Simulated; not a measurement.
Results of PBEsol (plane waves, PAW) for rock-salt TiN.

Run with plane-wave cutoff 520 eV, 16×16×16 k mesh, Fermi–Dirac smearing 0.1 eV, perturbation theory, force constants from a 4×4×4 q mesh, no spin polarisation, scalar-relativistic PAW data made under PBE.

Quasi-harmonic isothermal bulk modulus against temperature at zero pressure (zero-point motion included); the last value is withheld.

```
T (K)  isothermal bulk modulus (GPa)
-----  -----------------------------
300                            286.0
400                            281.6
500                            276.9
600                            272.1
700                            267.1
800                                ?
```

Task: Fit a straight line to the rows shown and predict the value at 800 K.

Result: Means: 500 K and 276.74 GPa. Σ(T − T̄)(y − ȳ) = -4730.0 and Σ(T − T̄)² = 100000, so the slope is -0.0473 GPa/K. At 800 K: 276.74 + (-0.0473) × 300 = 262.6 GPa. The run gives 261.9 GPa.

Anharmonicity beyond the change of volume is left out.
